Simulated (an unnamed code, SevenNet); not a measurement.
Graphite: volume per atom by level of theory

No measured value is used here.

```csv
level (code),value (Å³/atom)
SevenNet-l3i5 (SevenNet),10.63
PBE (unnamed code),11.53
rVV10 (unnamed code),8.91
r²SCAN (unnamed code),9.21
HSE06 (unnamed code),…
```

Question: Some entries are withheld; supply them.

Answer: 
- HSE06 (unnamed code), value (Å³/atom): 10.44

PBE, r²SCAN, HSE06: the cell comes from a level without a dispersion term, which matters for the spacing of layers, chains or molecules. HSE06: hybrids on metals are sensitive to the k mesh and can open a false gap. Cutoffs and k meshes differ between the levels. The unnamed code's density-functional and Hartree–Fock values are scalar-relativistic unless marked +SOC, with PAW data made under PBE.

Machine-learned potentials (SevenNet-l3i5) are trained on DFT data, which may include these solids.
